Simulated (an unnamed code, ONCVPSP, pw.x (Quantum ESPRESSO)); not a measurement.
Pa (Z = 91): does the ONCV potential hold in the solid?

Pa (Z = 91), optimised norm-conserving Vanderbilt (ONCV), made with ONCVPSP 4.0.1.1 (patched build) (PBEsol, scalar-relativistic). Core [Xe] 4f14 5d10, reference 5f2 6s2 6p6 6d1 7s2. Waves: 6s+7s: rc 2.65 bohr, ncon 4, nbas 8, qcut 4.7 1/bohr, 2 projectors; 6p: rc 2.50 bohr, ncon 3, nbas 8, qcut 5 1/bohr, 2 projectors, debl 0.4 Ha; 6d: rc 3.45 bohr, ncon 3, nbas 8, qcut 5.4 1/bohr, 3 projectors, debl 3.1 Ha; 5f: rc 2.00 bohr, ncon 5, nbas 10, qcut 8.1 1/bohr, 2 projectors, debl 0.5 Ha. Local part: polynomial inside 2.00 bohr (lpopt 5, dvloc0 -1 Ha). Core correction: Teter function, fcfact 3.5, rcfact 1.45.

In the p channel the program set the typed energies aside and used -0.824, 0.250 Ha.

Atomic tests: cutoffs needed: 28 Ha and 32 Ha (the cutoffs (Ha) at which the residual kinetic energy of the hardest occupied pseudo-wave falls to 1 and 0.1 mHa per electron); ghost test: no bound ghost flagged; GHOST(+) flagged for s at 49.7 eV, p at 109.6 eV; configuration tests: 1 of 4 tests not solved or not reliable.

Crystal test: fcc Pa in pw.x 7.5, no spin, 12³ k-points, Fermi–Dirac smearing 0.01 Ry, cutoffs 75/300 Ry. The reference is all-electron LAPW (unnamed code) with the same functional, mesh and smearing; V0 and B0 come from Birch–Murnaghan fits to the pressures at five volumes. Errors are pseudo minus all-electron; Δ is the rms difference of the E(V) curves that follow from these fits, minima aligned, over ±6 % about the mean V0. Mesh and smearing are coarse, so the numbers serve the comparison and aren't converged zero-temperature values; the lattice is a test structure that the element need not adopt.

```
V (Å³/atom)  P all-electron (GPa)  P pseudo (GPa)
     23.947                  0.49            0.93
     24.577                 -2.16           -1.73
     25.207                 -4.48           -4.08
     25.837                 -6.50           -6.13
     26.467                 -8.28           -7.94
```

All-electron: a0 = 4.582 Å (V0 = 24.06 Å³/atom), B0 = 105.5 GPa.

Pseudopotential: mean pressure error (GPa): +0.39; a0 (Å): 4.589; a0 error (%): +0.14; B0 error (%): -0.9; Δ (meV/atom): 2.3. The largest radius (3.45 bohr) exceeds half the bond length (3.11 bohr), so the spheres overlap, which is one possible source of error among others. Atomic configuration tests: 1 of 4 tests not solved or not reliable.

**Question.** At the middle volume, how do free energy and pressure move when the wave cutoff is lowered (ecutrho kept at four times it)?

**Answer.**

```csv
cutoff (Ry),shift of F (meV/atom),shift of P (GPa)
34,+2316.2,-22.88
45,+527.4,-17.88
60,+9.9,-0.96
```

The run at the middle volume (72 k-points, 10 iterations) took about 18 s on one core of a shared host (Intel(R) Xeon(R) 6975P-C, 192 threads, 378 GiB, load 64).
